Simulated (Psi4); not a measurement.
**CH2O (SMILES [CH2][O]) at UHF/jun-cc-pV(D+d)Z (density fitting, stability analysis follow)**

Aim: the energy change on altering one bond length of CH2O at UHF/jun-cc-pV(D+d)Z (density fitting, stability analysis follow), from 2 runs. 

The results are computed with Psi4 1.11.

1 further run of the same task is left out (set aside as unsound or not needed).

## (1) The structure to begin with

CH2O: 4 atoms, total charge 0, spin state triplet. As SMILES, `[CH2][O]`. Geometry: relaxed at GFN2-xTB.

Bond lengths: C1–O2 1.274 Å, C1–H3 1.103 Å, C1–H4 1.103 Å. Angles: O2–C1–H3 116.8°, O2–C1–H4 116.8°, H3–C1–H4 107.0°.

## (2) The stability of the SCF solution at UHF/jun-cc-pV(D+d)Z (density fitting, stability analysis follow)

input.inp reads:

```
memory 1600 mb

molecule geom {
  0 3
  C
  O 1 r2
  H 1 r3 2 a3
  H 1 r4 3 a4 2 d4

  r2 = 1.274269
  r3 = 1.103017
  a3 = 116.77726
  r4 = 1.102987
  a4 = 106.97411
  d4 = 132.99172
  symmetry c1
}

set basis jun-cc-pV(D+d)Z
set reference uhf
set scf_type df
set stability_analysis follow

e = energy('scf')
print_variables()
```

Started as:

```
$ psi4 -n 1 input.inp input.out
```

input.out:

```text
[...]
  Running in c1 symmetry.
[...]
  Nuclear repulsion =   30.166843891516287
[...]
  Multiplicity = 3
[...]
  Nalpha       = 9
  Nbeta        = 7
[...]
    Number of basis functions: 46
[...]
   @DF-UHF iter   1:  -113.70635277076320   -7.16058e-01   6.52825e-03 ADIIS/DIIS
[...]
   @DF-UHF iter  11:  -113.80557824325119   -9.73301e-09   6.33988e-07 DIIS
[...]
   @S^2 Observed:                2.016140283E+00
[...]
    Orbital Energies [Eh]
    ---------------------
    Alpha Occupied:
       1A    -20.672859     2A    -11.297313     3A     -1.487914
       4A     -0.921746     5A     -0.751918     6A     -0.699974
       7A     -0.663433     8A     -0.529200     9A     -0.360166
    Alpha Virtual:
      10A      0.080214    11A      0.089376    12A      0.095560
      13A      0.108825    14A      0.224568    15A      0.241031
      16A      0.252641    17A      0.302028    18A      0.305455
      19A      0.361588    20A      0.476314    21A      0.729867
      22A      0.759116    23A      0.830668    24A      0.857053
      25A      0.912370    26A      1.131428    27A      1.193285
[...]
  @DF-UHF Final Energy:  -113.80557824325119
   => Energetics <=
    Nuclear Repulsion Energy =             30.1668438915162866
    One-Electron Energy =                -214.7544521181592074
    Two-Electron Energy =                  70.7820299833917232
    Total Energy =                       -113.8055782432511904
  UHF NO Occupations:
  HONO-2 :    7  A 1.9963235
  HONO-1 :    8  A 1.0000000
[...]
 Multipole Moments:
 ------------------------------------------------------------------------------------
     Multipole            Electronic (a.u.)      Nuclear  (a.u.)        Total (a.u.)
 ------------------------------------------------------------------------------------
 L = 1.  Multiply by 2.5417464519 to convert [e a0] to [Debye]
 Dipole X            :          0.3943227           -0.6746750           -0.2803523
 Dipole Y            :         -0.1907767            0.3262820            0.1355052
 Dipole Z            :          1.6357842           -2.1396797           -0.5038955
 Magnitude           :                                                    0.5923426
[...]
```

Run time: 1.5 s. Hardware: 1 thread of Intel Xeon 6975P-C (Granite Rapids), shared host; peak memory 0.2 GiB.

## (3) The distorted shape at the same level

input.inp reads:

```
memory 1600 MB

molecule molecule1 {
  0 3
  C     -0.129940    -0.174263    -0.322819
  O      0.971140     0.673500     0.315200
  H     -1.135480     0.275897    -0.376599
  H     -0.256220    -1.198983     0.065231
  symmetry c1
}

set globals {
  basis              jun-cc-pV(D+d)Z
  reference          uhf
  scf_type           df
  stability_analysis follow
}

e_tot, wfn = energy("scf", return_wfn=True)
```

Started as:

```
$ psi4 -i input.inp -o input.out -n 1
```

input.out:

```text
[...]
  Running in c1 symmetry.
[...]
  Nuclear repulsion =   26.425471117518253
[...]
  Multiplicity = 3
[...]
  Nalpha       = 9
  Nbeta        = 7
[...]
    Number of basis functions: 46
[...]
   @DF-UHF iter   1:  -113.66997561552061   -1.08660e+00   6.16215e-03 ADIIS/DIIS
[...]
   @DF-UHF iter  11:  -113.78405704013677   -1.06829e-08   7.27158e-07 DIIS
[...]
   @S^2 Observed:                2.014704800E+00
[...]
    Orbital Energies [Eh]
    ---------------------
    Alpha Occupied:
       1A    -20.665540     2A    -11.331314     3A     -1.384759
       4A     -0.938189     5A     -0.695575     6A     -0.631864
       7A     -0.593748     8A     -0.564507     9A     -0.416598
    Alpha Virtual:
      10A      0.076657    11A      0.087813    12A      0.096622
      13A      0.108634    14A      0.225970    15A      0.237818
      16A      0.252532    17A      0.278679    18A      0.293416
      19A      0.312870    20A      0.408158    21A      0.707316
      22A      0.746262    23A      0.759885    24A      0.854183
      25A      0.902304    26A      1.106004    27A      1.164612
[...]
  @DF-UHF Final Energy:  -113.78405704013677
   => Energetics <=
    Nuclear Repulsion Energy =             26.4254711175182528
    One-Electron Energy =                -207.5634963904556116
    Two-Electron Energy =                  67.3539682328005966
    Total Energy =                       -113.7840570401367728
  UHF NO Occupations:
  HONO-2 :    7  A 1.9967730
  HONO-1 :    8  A 1.0000000
[...]
 Multipole Moments:
 ------------------------------------------------------------------------------------
     Multipole            Electronic (a.u.)      Nuclear  (a.u.)        Total (a.u.)
 ------------------------------------------------------------------------------------
 L = 1.  Multiply by 2.5417464519 to convert [e a0] to [Debye]
 Dipole X            :          1.3629956           -2.0874351           -0.7244395
 Dipole Y            :          0.8869851           -1.3476279           -0.4606428
 Dipole Z            :          0.2482836           -0.3438725           -0.0955889
 Magnitude           :                                                    0.8637949
[...]
```

Run time: 1.4 s. Hardware: 1 thread of Intel Xeon 6975P-C (Granite Rapids), shared host; peak memory 0.2 GiB.

## (4) What came out

Level: UHF/jun-cc-pV(D+d)Z (density fitting, stability analysis follow).

| quantity | value |
| --- | --- |
| first shape: total energy | -113.80558 Eh |
| first shape: dipole moment | 1.51 D |
| first shape: HOMO energy (highest over α and β) | -9.80 eV |
| first shape: LUMO energy (lowest over α and β) | 1.59 eV |
| first shape: ⟨S²⟩ | 2.016 |
| distorted shape: total energy | -113.78406 Eh |
| distorted shape: dipole moment | 2.20 D |
| distorted shape: HOMO energy (highest over α and β) | -11.34 eV |
| distorted shape: LUMO energy (lowest over α and β) | 1.78 eV |
| distorted shape: ⟨S²⟩ | 2.015 |
| energy change with the C1–O2 bond stretched from 1.274 to 1.529 Å | 0.586 eV |

In words: With the C1–O2 bond stretched from 1.274 to 1.529 Å the energy rises by 0.59 eV (56.5 kJ/mol). The first shape isn't relaxed at this level, so the change isn't measured from a minimum.
